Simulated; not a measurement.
Input for the program: U-CCSD(T)/cc-pVDZ on BH3 (SMILES B), a point of a bond scan (R = 1.070 Å).

Input:
```yaml
crystal:
  periodic: [false, false, false]
  atoms:
    - {symbol: B, position_ang: [0.00000000, 0.00000000, 0.00000000]}
    - {symbol: H, position_ang: [-0.11453648, 1.06432519, -0.00130057]}
    - {symbol: H, position_ang: [-0.96039555, -0.70151079, -0.01499152]}
    - {symbol: H, position_ang: [1.08765831, -0.48107276, 0.01643660]}
basis:
  gaussian:
    orbitals: cc-pVDZ
correlation: {method: ccsd_t, electrons: outside_noble_gas}
scf: {omitted_lower_state_checks: [cluster_reference]}
magnetization: {spin_polarized: true, initial_magnetization: 0}
```

Program output:

```
WARN dft: RAYON_NUM_THREADS=1 ignored (pool sized by the plan → 1); use --threads N
Functional definition: HF
these checks for a lower state are left out or cut short: cluster_reference
integrals: 0.01 GiB planned
259 factors; integrals over basis functions are off by at most 1.1e-3 eV
mean field: 0.05 GiB planned
mean field evaluation 1: about -717.4987 eV, gradient 6.7e0 eV
mean field evaluation 2: about -717.4983 eV, gradient 6.7e0 eV
mean field evaluation 4: about -717.8686 eV, gradient 9.8e-2 eV
mean field evaluation 8: about -717.8688 eV, gradient 7.5e-5 eV
mean field -717.86877031 eV, -26.3811907199 hartree, gradient 2.1e-6 eV, S^2 0.000000; 0 other end points of the search recorded, 0 dependent functions left out
1 core orbitals not correlated
reference -717.86877031 eV, -26.3811907199 hartree; 3, 3 occupied and 25, 25 virtual orbitals, 259 factors
second order -2.48695477 eV of doubles, -0.00000000 eV of singles
coupled cluster: 0.06 GiB planned
cycle   1  -2.97470847 eV  change   -4.9e-1 eV  update   4.2e-2
cycle   2  -3.12831357 eV  change   -1.5e-1 eV  update   1.3e-2
cycle   3  -3.13158961 eV  change   -3.3e-3 eV  update   2.1e-3
cycle   4  -3.13174214 eV  change   -1.5e-4 eV  update   3.8e-4
cycle   5  -3.13163471 eV  change    1.1e-4 eV  update   1.2e-4
cycle   6  -3.13163115 eV  change    3.6e-6 eV  update   3.5e-5
cycle   7  -3.13164424 eV  change   -1.3e-5 eV  update   7.0e-6
cycle   8  -3.13164075 eV  change    3.5e-6 eV  update   1.4e-6
perturbative correction -0.03891421 eV, -0.0014300707 hartree
Total energy: -721.03932527 eV, -26.4977064657 hartree
Checks for a lower state left out: cluster_reference
```

Self-consistency was reached.

Cost: very roughly 0.8 core-seconds.
